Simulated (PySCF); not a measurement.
## First-order multiplets

Structure with atom numbers: `[CH3:1][CH2:2][CH2:3][N+:4](=[O:5])[O-:6]`. Each H is labelled by its parent atom.

[PySCF 2.14.0 with density-fitted response routines: geometry from PBE0-D3(BJ)/def2-SVP; spin–spin couplings from B3LYP/pcJ-1 (spin–dipole term only in couplings to heteroatoms); GIAO B3LYP/pcSseg-2 shieldings; isolated molecule; no relativistic terms; one computed conformer; one averaged value for each set of equivalent atoms]

Chemical shifts δ = σref − σ; TMS for ¹H (σ = 31.39 ppm), ¹³C (σ = 179.19 ppm), all at this level.

Spectrometer: 800 MHz for ¹H. First-order analysis; couplings under 1 Hz (under 4 Hz in carbon signals) are ignored, and nearly equal couplings are merged; the smaller ones broaden or split the lines further.

**Question.** What pattern does H(C3) show (¹H)?

**Answer.** A triplet at δ 4.12: 7.4 Hz to H(C2) (2 × ¹H, 3 bonds away). Lines in Hz from the centre (relative intensity): +7.4 (1), +0.0 (2), -7.4 (1). The outer lines are 14.8 Hz apart, the sum of the couplings kept, or 0.019 ppm at this field.

**Question.** What pattern does H(C2) show (¹H)?

**Answer.** A quartet of triplets at δ 1.97: 8.2 Hz to H(C1) (3 × ¹H, 3 bonds away), 7.4 Hz to H(C3) (2 × ¹H, 3 bonds away). Lines in Hz from the centre (relative intensity): +19.7 (1), +12.3 (2), +11.5 (3), +4.9 (1), +4.1 (6), +3.3 (3), -3.3 (3), -4.1 (6), -4.9 (1), -11.5 (3), -12.3 (2), -19.7 (1). The outer lines are 39.4 Hz apart, the sum of the couplings kept, or 0.049 ppm at this field.

**Question.** What pattern does H(C1) show (¹H)?

**Answer.** A triplet at δ 0.95: 8.2 Hz to H(C2) (2 × ¹H, 3 bonds away). Lines in Hz from the centre (relative intensity): +8.2 (1), +0.0 (2), -8.2 (1). The outer lines are 16.4 Hz apart, the sum of the couplings kept, or 0.020 ppm at this field.

**Question.** What pattern does C1 show in the proton-coupled ¹³C spectrum?

**Answer.** A quartet of triplets at δ 13.0: 133.5 Hz to H(C1) (3 × ¹H, 1 bond away), 6.6 Hz to H(C3) (2 × ¹H, 3 bonds away). Lines in Hz from the centre (relative intensity): +206.8 (1), +200.2 (2), +193.7 (1), +73.3 (3), +66.8 (6), +60.1 (3), -60.1 (3), -66.8 (6), -73.3 (3), -193.7 (1), -200.2 (2), -206.8 (1). The outer lines are 413.7 Hz apart, the sum of the couplings kept, or 2.057 ppm at this field.

Unscaled 3J(H,H) at this level run about 10 % above measured values. Chain 3J(H,H) values assume equally populated staggered rotamers: (2 J gauche + J anti)/3.

Wall-clock times with 13 atoms in the input: B3LYP/pcJ-1 indirect spin-spin coupling, 21 s; B3LYP/pcSseg-2 NMR shielding, 32 s. They ran on one thread of Intel Xeon 6975P-C. The times give a sense of scale, and aren't a controlled comparison. The hosts were shared with other jobs.
